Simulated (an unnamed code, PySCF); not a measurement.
Dimer: HCl (SMILES Cl) (first 2 atoms) with H2S (SMILES S); geometry from B3LYP-D3(BJ)/def2-TZVP, rigid monomers moved along the line of their centres of mass till H2···S3 is 2.15 Å.
(charge 0, multiplicity 1):
```
atom    x (Å)    y (Å)    z (Å)
----  -------  -------  -------
Cl     0.5536   0.1862  -0.6266
H      0.4726   0.3489   0.6605
S      0.2987   0.4172   2.8013
H     -0.8325  -0.3071   2.7785
H      1.0687  -0.6743   2.9447
```

Interaction energies are E(AB) − E(A) − E(B) at the monomers' geometry in the complex; basis-set methods are counterpoise corrected.

Frozen-core correlation. CBS: X⁻³ extrapolation of the correlation energy, Hartree–Fock from the larger set.

Codes used: unnamed code; PySCF for the dispersion terms. Values without a source in brackets are computed.

The comparison value is -105.7 meV (MP2/CBS(aug-cc-pV(T+d)Z, aug-cc-pV(Q+d)Z) + ΔCCSD(T)/aug-cc-pV(T+d)Z). It is a level with limits of its own, not the exact answer.

Order these levels by how close they come to the comparison value for the interaction energy, closest first: B3LYP/def2-TZVPPD, PBE-D3(BJ)/def2-TZVPPD, PBE0-D4/def2-TZVPPD, wB97M-V/def2-TZVPPD, PBE/def2-TZVPPD. Give each level's value less the comparison value.

wB97M-V/def2-TZVPPD (5.0 meV), B3LYP/def2-TZVPPD (24.2 meV), PBE/def2-TZVPPD (-58.2 meV), PBE0-D4/def2-TZVPPD (-68.6 meV), PBE-D3(BJ)/def2-TZVPPD (-99.3 meV)
